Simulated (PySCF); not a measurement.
CH2Cl2, triplet, at the geometry of the source list (a higher spin typed on purpose: for a closed-shell molecule this is an excited state).

The PySCF input:
```python
from pyscf import gto, scf, dft

mol = gto.Mole()
mol.atom = '''
    Cl   -1.449200    0.862500   -0.041200
    C    -0.002200   -0.155500    0.009000
    Cl    1.473300    0.819800   -0.055700
    H    -0.005700   -0.711500    0.945800
    H    -0.016200   -0.815300   -0.857800
'''
mol.basis = 'pcseg-1'
mol.charge = 0
mol.spin = 2
mol.verbose = 4
mol.build()

mf = dft.UKS(mol)
mf.xc = 'camb3lyp'
mf = mf.density_fit(auxbasis='def2-universal-jkfit')
mf.kernel()
```

Problem. What does this run give for the HOMO energy, total energy, Mulliken (on the basis functions themselves) charges in atom order, <S^2>, dipole moment?

Solution. 
```
Item                                                                                                          Result
------------------------------------------------------------------  ------------------------------------------------
HOMO energy                                                                                                 -3.53 eV
total energy                                                                                          -959.411557 Ha
Mulliken (on the basis functions themselves) charges in atom order  Cl1 -0.05, C2 -0.26, Cl3 -0.05, H4 0.18, H5 0.18
<S^2>                                                                                                          2.006
dipole moment                                                                                                 1.56 D
```

These values belong to the state on which the SCF converged, which isn't shown to be the lowest.
